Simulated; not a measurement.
A first try at a single point in a Gaussian basis of C5H4S (charge -1), SMILES C#C/C=C/[CH][S-], using the DFT code, driven from Python.

`c5h4s_energy.py`
```python
'''Single point of C5H4S(-) in a Gaussian basis.'''

from pathlib import Path

import dft as az
from ase import Atoms
import numpy as np


def main() -> None:
    atoms = Atoms(['C', 'C', 'C', 'C', 'C', 'S', 'H', 'H', 'H', 'H'], positions=[
        [2.7697, 0.3484, 0.1954],
        [1.5652, 0.3908, 0.1678],
        [0.1284, 0.4425, 0.1349],
        [-0.5882, -0.6668, -0.0518],
        [-2.0832, -0.6389, -0.0714],
        [-2.6823, 0.1808, -1.5348],
        [3.827, 0.311, 0.2196],
        [-0.3624, 1.3992, 0.2646],
        [-0.0938, -1.6245, -0.1638],
        [-2.4804, -0.1425, 0.8394],
    ])
    mol = az.Crystal.molecule_from_ase(atoms)

    model = (
        mol.calculation()
        .basis(gaussian='def2-SVP')
        .functional('PBE0', dispersion='d4')
        .charge(-1)
        .spin('collinear', total=1)
        .forces()
        .orbitals()
    )
    result = model.run(threads=1, runs_dir='c5h4s_runs')
    r = result.report()

    for key in ('converged', 'free_energy_ev', 'reference_energy_ev', 'n_frozen', 'n_occupied', 'n_virtual'):
        print(f'{key:22s} {r[key]}')

    field = r['mean_field']
    print('<S^2> =', round(abs(field['state']['spin_squared']), 4), ' all-electron relativity setting:', field['relativity'])
    print('passes:', field['passes'])
    if 'symmetry' in field:
        print('occupied orbitals by irrep:', field['symmetry']['occupied'])

    symbols = [site.symbol for site in mol.cartesian_sites]
    print('forces (eV/A)')
    for symbol, f in zip(symbols, r['forces_ev_ang']):
        print(f'  {symbol:2s} {f[0]:9.4f} {f[1]:9.4f} {f[2]:9.4f}')

    charges = r['charge_distribution']
    print('dipole moment', round(4.803205 * float(np.linalg.norm(charges['dipole_moment_e_ang'])), 3), 'D')
    print('Mulliken:', [(s, round(q, 3)) for s, q in zip(symbols, charges['mulliken_charges_e'])])

    lines = Path(r['orbitals_path']).read_text().splitlines()
    field_of = lambda key: [line.split('=')[1].strip() for line in lines if line.startswith(key)]
    orbitals = [(27.211386 * float(e), s, float(n)) for e, s, n in zip(field_of('Ene='), field_of('Spin='), field_of('Occup='))]
    homo = max(e for e, _, n in orbitals if n > 0.5)
    lumo = min(e for e, _, n in orbitals if n < 0.5)
    print(f'HOMO {homo:.3f} eV, LUMO {lumo:.3f} eV, gap {lumo - homo:.3f} eV')


if __name__ == '__main__':
    main()
```

Output of `python c5h4s_energy.py`:
```text
Traceback (most recent call last):
  File "c5h4s_energy.py", line 64, in <module>
    main()
    ~~~~^^
  File "c5h4s_energy.py", line 35, in main
    r = result.report()
TypeError: 'dict' object is not callable
```

What is wrong, and how is it mended?

The fault: report is a dict, not a method. Mended:

```diff
--- before
+++ after
@@ -34,3 +34,3 @@
     result = model.run(threads=1, runs_dir='c5h4s_runs')
-    r = result.report()
+    r = result.report
```

With that change:

`python c5h4s_energy.py` gives:
```text
converged              True
free_energy_ev         -16064.910861762753
reference_energy_ev    -16064.684730104165
n_frozen               0
n_occupied             [26, 25]
n_virtual              [82, 83]
<S^2> = 0.7547  all-electron relativity setting: none
passes: {'evaluations': 18, 'products': 21}
occupied orbitals by irrep: [{'A': 26}, {'A': 25}]
forces (eV/A)
  C     0.9588    0.0014    0.0427
  C    -1.9930    0.3187   -0.0052
  C     2.0535   -0.0409    0.3278
  C    -2.0315   -0.3561    0.1003
  C     0.1573    1.5517   -0.8601
  S     0.0734   -0.9129    0.6150
  H     0.5858   -0.0380    0.0027
  H    -0.1961    0.3567   -0.0530
  H     0.4931   -0.4108   -0.2788
  H    -0.1013   -0.4698    0.1085
dipole moment 5.379 D
Mulliken: [('C', -0.51), ('C', 0.344), ('C', -0.074), ('C', -0.002), ('C', -0.234), ('S', -0.523), ('H', -0.013), ('H', 0.016), ('H', -0.005), ('H', 0.001)]
HOMO 0.637 eV, LUMO 3.624 eV, gap 2.986 eV
```

Total energies depend on the basis set; only differences at equal settings carry meaning. The geometry is a force-field or estimated start, not a minimum of this method, and the basis set is short of its limit. The species is open-shell (spin multiplicity 2). An ion's dipole depends on the origin; the program takes it about the centre of nuclear charge. Total less reference energy is the dispersion correction. Levels such as HOMO and LUMO are orbital energies: with these approximate functionals they aren't the ionisation energy and electron affinity, and their gap isn't the fundamental gap. Anions want diffuse functions, which this basis lacks. Finished in 8.3 s on 1 thread of Arm Neoverse V2, with other jobs on the host, peak memory 0.38 GiB.

(Lines on the test bed's own set-up are left out of the output.)
